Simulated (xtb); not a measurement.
Species: C2H6S, SMILES `CSC` (charge 0, multiplicity 1).

Q: Give a relaxed geometry from xtb with GFN2-xTB.

A: The relaxation ends at a minimum with no imaginary frequencies (the atoms follow the SMILES, hydrogens last).
Bond lengths (Å): C1–S2 1.815, C1–H4 1.087, C1–H5 1.087, C1–H6 1.085, S2–C3 1.815, C3–H7 1.085, C3–H8 1.087, C3–H9 1.087. Angles (°): S2–C1–H4 109.5, S2–C1–H5 109.5, S2–C1–H6 107.0, H4–C1–H5 110.7, H4–C1–H6 110.0, H5–C1–H6 110.0, C1–S2–C3 98.6, S2–C3–H7 107.0, S2–C3–H8 109.5, S2–C3–H9 109.5, H7–C3–H8 110.0, H7–C3–H9 110.0, H8–C3–H9 110.7.
